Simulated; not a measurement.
Input: A basis named .json is the Basis Set Exchange file of that set.

Input:
```yaml
crystal:
  periodic: [false, false, false]
  atoms:
    - {symbol: O, position_ang: [-0.02442974, 0.65299425, 0.02901803]}
    - {symbol: O, position_ang: [0.02442974, -0.65299425, -0.02901803]}
    - {symbol: H, position_ang: [0.92959641, 0.94278890, -0.02174973]}
    - {symbol: H, position_ang: [-0.92959641, -0.94278890, 0.02174973]}
basis:
  gaussian:
    orbitals: aug-cc-pVQZ
    fitting: {mean_field: def2-universal-jkfit, correlation: aug-cc-pVQZ-RIFIT.json}
total_charge: 1
magnetization: {spin_polarized: true, initial_magnetization: 1}
correlation: {method: mp2, electrons: outside_noble_gas}
```

Predict the final energy.

-151.00121 Eh (RI-MP2/aug-cc-pVQZ). The basis has 252 functions.
